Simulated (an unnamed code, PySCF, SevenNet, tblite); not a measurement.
**Ladder of methods for the cohesive energy of rock-salt CaO**

Reference value: 5.53 ± 0.03 eV/atom (worked out here from tabulated enthalpies at 298 K, copied from a table, unchecked, brought to a static lattice with a Debye model, atoms in their spin–orbit ground levels; inputs from the CRC Handbook).

Question: What do GFN1-xTB, SevenNet-0, PBE, PBEsol-D3(BJ), B3LYP (VWN-RPA form), Hartree–Fock, MP2 give, and how far is each from the reference?

Answer: 
```json
[
 {"level (code)": "GFN1-xTB (tblite)", "value (eV/atom)": "5.33", "cell (Å³/atom)": "11.99", "error (eV/atom)": "-0.20"},
 {"level (code)": "SevenNet-0", "value (eV/atom)": "5.25", "cell (Å³/atom)": "14.16", "error (eV/atom)": "-0.28"},
 {"level (code)": "PBE (unnamed code)", "value (eV/atom)": "5.46", "cell (Å³/atom)": "14.09", "error (eV/atom)": "-0.07"},
 {"level (code)": "PBEsol-D3(BJ) (unnamed code)", "value (eV/atom)": "6.07", "cell (Å³/atom)": "13.16", "error (eV/atom)": "+0.54"},
 {"level (code)": "B3LYP (VWN-RPA form) (unnamed code)", "value (eV/atom)": "5.18", "cell (Å³/atom)": "14.10", "error (eV/atom)": "-0.35"},
 {"level (code)": "Hartree–Fock (PySCF)", "value (eV/atom)": "3.69 ± 0.06", "cell (Å³/atom)": "14.44", "error (eV/atom)": "-1.84"},
 {"level (code)": "MP2 (PySCF)", "value (eV/atom)": "5.69 ± 0.1", "cell (Å³/atom)": "14.01", "error (eV/atom)": "+0.16"}
]
```

Leaving aside GFN1-xTB (doubt noted below), SevenNet-0 (doubt noted below): Once the reference is moved by up to 0.20 eV/atom (a margin picked here for doubts on the reference and the settings) and values within 0.03 eV/atom count as equal, the nearest can be PBE (-0.07 eV/atom), MP2 (+0.16 eV/atom) or B3LYP (VWN-RPA form) (-0.35 eV/atom). Among them Hartree–Fock (-1.84 eV/atom) misses by most.

Free atoms are spin-polarised, in the lowest state found; at levels without +SOC their spin–orbit coupling is left out.  A ± on a computed value is a rough bar: the spread of its extrapolation, a floor set from checks against published values, or a statistical error. GFN1-xTB: the free atoms are run in the same model without spin. GFN1-xTB: the method was fitted mainly to molecules. GFN1-xTB: the run uses a supercell at the zone centre in place of a k mesh. SevenNet-0: free atoms can lie outside what these potentials were trained on. Each level is taken at its own relaxed cell. Cutoffs and k meshes differ between the levels. The unnamed code's density-functional and Hartree–Fock values are scalar-relativistic unless marked +SOC, with PAW data made under PBE.

Machine-learned potentials (SevenNet-0) are trained on DFT data: a solid inside that data is no test of them.

Differences are worked out from the printed values.

The unnamed code is an electronic-structure program.
